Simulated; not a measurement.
System: cuprite Ag2O. Method: r²SCAN (PAW).

Settings: plane-wave cutoff 600 eV, 12×12×12 k mesh, finite displacements, no spin polarisation, scalar-relativistic PAW data made under PBE.

Cell (relaxed at this level):

```
CELL_PARAMETERS angstrom
      4.75646     0.00000     0.00000
      0.00000     4.75646     0.00000
      0.00000     0.00000     4.75646
ATOMIC_POSITIONS crystal
  Ag 0.75000 0.25000 0.75000
  Ag 0.25000 0.75000 0.75000
  Ag 0.75000 0.75000 0.25000
  Ag 0.25000 0.25000 0.25000
  O  0.00000 0.00000 0.00000
  O  0.50000 0.50000 0.50000
```

### Question
Predict the electronic dielectric constant ε∞ and static dielectric constant.

### Answer

electronic dielectric constant ε∞: 6.33
static dielectric constant: 6.96

It cost around 20 core-minutes (rough) of CPU time.
